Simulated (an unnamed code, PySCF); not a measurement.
Species: C3H2, charge 0, multiplicity 1. 
Structure (B3LYP-D3(BJ)/def2-TZVP (unnamed code) minimum search):
SMILES: [C]([C])[CH2]
```xyz
5

C     -0.0184    -0.0120    -1.1190
C      0.0033     0.0022     0.2011
H      0.8505     0.2726    -1.7068
H     -0.9061    -0.3089    -1.6717
C      0.0244     0.0159     1.4810
```
Unstable Hartree-Fock reference: [C][C][CH2].

Quantity: enthalpy of formation at 298 K (from the atomisation energy, B3LYP-D3(BJ)/def2-TZVP harmonic zero-point and thermal terms from PySCF, and the atoms' enthalpies of formation in the G2/97 table; no spin-orbit terms, and no core term in the frozen-core levels), in kJ/mol. Valence correlation only, unless marked. UHF or UKS for open shells. Spin-orbit coupling is left out. No relativistic terms. The coupled-cluster limit lacks core correlation, which all-electron functionals hold. CBS(X,Y): correlation extrapolated as X^-3; Hartree-Fock from the larger set.

```csv
level,program,enthalpy of formation at 298 K (kJ/mol)
HF/6-31G*,unnamed code,1197.9
HF/aug-cc-pVQZ,unnamed code,1177.7
PBE/def2-TZVPD,unnamed code,467.0
PBE-D4/def2-TZVPD,unnamed code + dftd4,461.0
```

Problem. Predict the CCSD(T)/CBS(cc-pVTZ,cc-pVQZ) result (unnamed code).

Solution. 565.9 kJ/mol, so PBE-D4/def2-TZVPD differs from it by -104.9 kJ/mol.
